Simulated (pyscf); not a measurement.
Routes from H₃Si–AsH• + SiH₃•

Candidate steps break at most two bonds and form at most two. Each was searched with GFN2-xTB (tblite) first. Structures and frequencies: ωB97X-D3(BJ)/def2-SVP in PySCF. Energies: ωB97M-D3(BJ)/def2-TZVP, kcal/mol, from the separated reactants, triplet surface.

| products | type | ΔE‡ | ΔE | ΔG‡ 298 K | ΔG‡ 900 K | ν‡ (cm⁻¹) |
|---|---|---|---|---|---|---|
| AsH [triplet] + H₃Si–SiH₃ | substitution at Si | 4.0 | -15.9 | 14.2 | 33.8 | 465i |
| H₃Si–SiH₂–AsH• + H• | substitution at Si | 18.0 | +15.8 | 26.3 | 45.5 | 481i |

Row 2: On the reactant side the descent ends in an adduct with a Si–Si contact (not fully relaxed), 3.5 kcal/mol over the separated species and 9.0 kcal/mol under the saddle at ωB97X-D3(BJ)/def2-TZVP. 

Plain bond fissions and candidates not yet searched are not listed, and one of them may be faster. Each barrier is that of the saddle found; lower ones may exist. Elements up to Kr have no core potential and no relativistic terms here.
